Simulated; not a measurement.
# quartet SiH at 6 levels

Aim: a comparison of 6 runs (U-r2SCAN/3-21G, UPBE/3-21G, U-r2SCAN0/6-311G**, UB2PLYP/6-311G**, UPBE/6-311G**, UCCSD(T)/6-311G**) of quartet SiH. 

Program for the calculation: unnamed code.

55 further runs of the same task are left out: 1 that didn't finish, 54 set aside as unsound or not needed.

### Step 1. The structure to begin with

SiH: 2 atoms, total charge 0, spin state quartet. SMILES of the parent species: `[SiH]`. The coordinates come from a PBE0-D4/def2-TZVP relaxation. That shape belongs to the parent species and isn't relaxed for this state.

Bond lengths: Si1–H2 1.532 Å.

### Step 2. The energy at U-r2SCAN/3-21G (run 1)

Input file job.yaml:

```yaml
crystal:
  periodic: [false, false, false]
  atoms:
    - {symbol: Si, position_ang: [0.000000, 0.000000, -0.007580]}
    - {symbol: H, position_ang: [-0.000000, -0.000000, 1.524140]}
basis:
  gaussian:
    orbitals: 3-21G.json
total_charge: 0
magnetization:
  spin_polarized: true
  initial_magnetization: 3
hamiltonian:
  xc: {name: r2SCAN}
accuracy: high
```

The basis set 3-21G is read from a file made from the Basis Set Exchange's data (not shown).

Command:

```sh
dft run job.yaml --threads 1 --pin off --max-ram 3480MiB --events-out events.jsonl --progress --plain --runs-dir runs
```

The log of the run:

```text
Warning: RAYON_NUM_THREADS=1 ignored (pool sized by the plan → 1); use --threads N
Functional definition: r2SCAN
  name "r2SCAN"
  parameter k0 = 0.174
  parameter k1 = 0.065
  parameter a1 = 4.9479
  exchange = r2scan_x(k0 = k0, k1 = k1, a1 = a1)
  correlation = r2scan_c
284 factors; integrals over basis functions are off by at most 2.9e-9 eV
mean field evaluation 1: about -7846.3935 eV, gradient 2.3e0 eV
mean field evaluation 2: about -7846.4767 eV, gradient 1.8e0 eV
mean field evaluation 4: about -7846.5110 eV, gradient 1.5e-1 eV
mean field evaluation 8: about -7846.5071 eV, gradient 6.4e-3 eV
mean field evaluation 16: about -7846.5071 eV, gradient 2.8e-8 eV
mean field -7846.50712633 eV, -288.3538183392 hartree, gradient 2.8e-8 eV, S^2 3.750489; 0 other end points of the search recorded, 0 dependent functions left out
reference -7846.50712781 eV, -288.3538183934 hartree; 9, 6 occupied and 6, 9 virtual orbitals, 284 factors
Total energy: -7846.50712781 eV, -288.3538183934 hartree
```

It took 1.5 s on 1 thread of Arm Neoverse V2, shared host; peak memory 0.14 GiB.

### Step 3. A single-point energy at UPBE/3-21G (run 2)

Input file molecule.yaml:

```yaml
basis:
  gaussian:
    orbitals: 3-21G.json
crystal:
  periodic: [false, false, false]
  atoms:
    - {symbol: Si, position_ang: [0.000000, 0.000000, -0.007580]}
    - {symbol: H, position_ang: [-0.000000, -0.000000, 1.524140]}
accuracy: high
hamiltonian:
  xc: {name: PBE}
magnetization:
  spin_polarized: true
  initial_magnetization: 3
```

The basis set 3-21G is read from a file made from the Basis Set Exchange's data (not shown).

Command:

```sh
dft run molecule.yaml --threads 1 --pin off --max-ram 3480MiB --events-out events.jsonl --progress --plain --runs-dir runs
```

The log of the run:

```text
Warning: RAYON_NUM_THREADS=1 ignored (pool sized by the plan → 1); use --threads N
Functional definition: PBE
  name "PBE"
  parameter kappa = 0.804
  parameter beta = 0.06672455060314922
  exchange = pbe_x(kappa = kappa, mu = beta*pi^2/3)
  correlation = pbe_c(beta = beta)
284 factors; integrals over basis functions are off by at most 2.9e-9 eV
mean field evaluation 1: about -7843.2815 eV, gradient 2.5e0 eV
mean field evaluation 2: about -7843.3400 eV, gradient 2.2e0 eV
mean field evaluation 4: about -7843.3837 eV, gradient 1.8e-1 eV
mean field evaluation 8: about -7843.3823 eV, gradient 2.5e-3 eV
mean field evaluation 16: about -7843.3823 eV, gradient 3.0e-9 eV
mean field -7843.38232570 eV, -288.2389840338 hartree, gradient 3.0e-9 eV, S^2 3.750202; 0 other end points of the search recorded, 0 dependent functions left out
reference -7843.38232798 eV, -288.2389841177 hartree; 9, 6 occupied and 6, 9 virtual orbitals, 284 factors
Total energy: -7843.38232798 eV, -288.2389841177 hartree
```

Wall time 0.58 s (1 thread of Arm Neoverse V2, shared host).

Runs 3 to 4 aren't shown in full; the table further down has their settings and results.

### Step 4. A single-point energy at UPBE/6-311G(d,p) (run 5)

Input file input.yaml:

```yaml
crystal:
  periodic: [false, false, false]
  atoms:
    - symbol: Si
      position_ang: [0.000000, 0.000000, -0.007580]
    - symbol: H
      position_ang: [-0.000000, -0.000000, 1.524140]
basis:
  gaussian:
    orbitals: 6-311G_st__st_-spherical.json
total_charge: 0
magnetization:
  spin_polarized: true
  initial_magnetization: 3
hamiltonian:
  xc: {name: PBE}
accuracy: high
```

The basis set 6-311G** is read from a file made from the Basis Set Exchange's data (not shown).

Command:

```sh
dft run input.yaml --threads 1 --pin off --max-ram 3480MiB --events-out events.jsonl --progress --plain --runs-dir runs
```

The log of the run (excerpt; [...] marks lines left out):

```text
Warning: RAYON_NUM_THREADS=1 ignored (pool sized by the plan → 1); use --threads N
[... 6 set-up lines as earlier in the session ...]
456 factors; integrals over basis functions are off by at most 4.2e-9 eV
mean field evaluation 1: about -7884.9450 eV, gradient 6.2e0 eV
mean field evaluation 2: about -7885.0782 eV, gradient 4.8e0 eV
mean field evaluation 4: about -7885.2818 eV, gradient 3.7e-1 eV
mean field evaluation 8: about -7885.2808 eV, gradient 2.3e-3 eV
mean field evaluation 16: about -7885.2808 eV, gradient 2.2e-8 eV
mean field -7885.28076788 eV, -289.7787233845 hartree, gradient 2.0e-8 eV, S^2 3.750751; 0 other end points of the search recorded, 0 dependent functions left out
reference -7885.28077060 eV, -289.7787234844 hartree; 9, 6 occupied and 23, 26 virtual orbitals, 456 factors
Total energy: -7885.28077060 eV, -289.7787234844 hartree
```

Run time: 0.86 s. Hardware: 1 thread of Arm Neoverse V2, shared host; peak memory 0.094 GiB.

### Step 5. A single-point energy at UCCSD(T)/6-311G(d,p) (run 6)

Input file job.yaml:

```yaml
crystal:
  periodic: [false, false, false]
  atoms:
    - {symbol: Si, position_ang: [0.000000, 0.000000, -0.007580]}
    - {symbol: H, position_ang: [-0.000000, -0.000000, 1.524140]}
basis:
  gaussian:
    orbitals: 6-311G_st__st_-spherical.json
magnetization:
  spin_polarized: true
  initial_magnetization: 3
correlation:
  method: ccsd_t
  frozen_orbitals: {H: 0, Si: 5}
accuracy: high
scf:
  omitted_lower_state_checks: [cluster_reference, increment]
```

The basis set 6-311G** is read from a file made from the Basis Set Exchange's data (not shown).

Command:

```sh
dft run job.yaml --threads 1 --pin off --max-ram 3480MiB --events-out events.jsonl --progress --plain --runs-dir runs
```

The log of the run (excerpt; [...] marks lines left out):

```text
Warning: RAYON_NUM_THREADS=1 ignored (pool sized by the plan → 1); use --threads N
Functional definition: HF
  name "HF"
[...]
456 factors; integrals over basis functions are off by at most 4.2e-9 eV
[...]
mean field -7874.86979821 eV, -289.3961273059 hartree, gradient 1.9e-8 eV, S^2 3.752625; 0 other end points of the search recorded, 0 dependent functions left out
5 core orbitals not correlated: weight in the atoms' cores, before any rotation towards them, 1.000 or more for the frozen orbitals, at most 0.000 for the correlated occupied ones
reference -7874.86979821 eV, -289.3961273059 hartree; 4, 1 occupied and 23, 26 virtual orbitals, 456 factors
second order -1.31269681 eV of doubles, -0.00000000 eV of singles
cycle   1  -1.58703327 eV  change   -2.7e-1 eV  update   4.7e-2
[...]
cycle  19  -1.73433809 eV  change  -4.1e-10 eV  update  2.4e-10
perturbative correction -0.04213927 eV, -0.0015485896 hartree
Total energy: -7876.64627557 eV, -289.4614116446 hartree
Checks for a lower state left out: cluster_reference, increment
```

Run time: 0.36 s. Hardware: 1 thread of Arm Neoverse V2, shared host.

### Step 6. All runs side by side

```
run               level  frozen core orbitals  energy (Eh)   ⟨S²⟩  wall time
  1      U-r2SCAN/3-21G                     –  -288.353818  3.750      1.5 s
  2          UPBE/3-21G                     –  -288.238984  3.750     0.58 s
  3  U-r2SCAN0/6-311G**                     –  -289.901952  3.752      2.2 s
  4    UB2PLYP/6-311G**                     5  -289.796457  3.753        1 s
  5       UPBE/6-311G**                     –  -289.778723  3.751     0.86 s
  6   UCCSD(T)/6-311G**                     5  -289.461412  3.753     0.36 s
```

### Step 7. What came out

```
                                          quantity          value
                               run 6: total energy  -289.46141 Eh
run 6: correlation energy (5 core orbitals frozen)      -65.3 mEh
                             run 6: (T) correction      -1.55 mEh
          run 6: ⟨S²⟩ of the reference determinant          3.753
                              run 6: T1 diagnostic          0.025
```

What this shows: Totals of different functionals can't be ranked against each other. All runs together took 6.5 s, the longest 2.2 s.
